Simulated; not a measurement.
Molecule: sum formula AlClF₂ (charge 0, singlet). 
Coordinates optimised at B3LYP-D3(BJ)/def2-TZVP:
SMILES: [Al]([F])([Cl])[F]
```xyz
4

F     -1.2760    -1.3874     0.0091
Al    -0.4205     0.0071     0.0035
F     -1.2286     1.4295     0.0116
Cl     1.6475    -0.0277    -0.0136
```
Charge 0, spin multiplicity 1.


Quantity: enthalpy of formation at 298 K (from the atomisation energy, B3LYP-D3(BJ)/def2-TZVP harmonic zero-point and thermal terms from the program, and the atoms' enthalpies of formation in the G2/97 table; no spin-orbit terms, and no core term in the frozen-core levels), in eV. Cores are frozen in the correlated levels unless marked. Open shells are spin-unrestricted. Spin-orbit coupling is left out. No relativistic terms. The coupled-cluster limit lacks core correlation, which all-electron functionals hold. CBS(X,Y): correlation extrapolated as X^-3; Hartree-Fock from the larger set (for Q and 5 zeta extrapolated as (X+1)exp(-9√X)).

```tsv
level	program	enthalpy of formation at 298 K (eV)	minus last row
HF/6-31G	unnamed code	-3.47	7.15
HF/aug-cc-pV(D+d)Z	unnamed code	-6.16	4.46
HF/aug-cc-pV(Q+d)Z	unnamed code	-6.48	4.14
HF/cc-pV(5+d)Z	unnamed code	-6.48	4.14
B3LYP-D4/def2-TZVPD	unnamed code + dftd4	-9.99	0.63
B3LYP/def2-TZVPD	unnamed code	-9.86	0.76
PBE0/def2-TZVP	unnamed code	-9.91	0.71
BHLYP-D3(BJ)/def2-TZVPD	unnamed code + dftd3	-9.41	1.21
r2SCAN0/def2-TZVPD	unnamed code	-9.92	0.70
LC-wPBE-D4/def2-TZVPD	unnamed code + dftd4	-10.37	0.25
LC-wPBE/def2-TZVPD	unnamed code	-10.28	0.34
B2GP-PLYP/def2-TZVPD	unnamed code	-10.19	0.43
MP2/6-31G*	unnamed code	-10.12	0.50
MP2/cc-pV(5+d)Z	unnamed code	-11.47	-0.85
RI-MP2/aug-cc-pV(Q+d)Z	unnamed code	-11.42	-0.80
SCS-MP2/aug-cc-pV(Q+d)Z	unnamed code	-10.89	-0.27
CCSD/aug-cc-pV(D+d)Z	unnamed code	-9.15	1.47
CCSD(T)/aug-cc-pV(T+d)Z	unnamed code	-10.08	0.54
CCSD(T)/cc-pV(T+d)Z	unnamed code	-9.87	0.75
CCSD(T)/cc-pwCVTZ	unnamed code	-9.98	0.64
CCSD(T)/CBS(cc-pV(Q+d)Z,cc-pV(5+d)Z)	unnamed code	-10.62	0.00
```
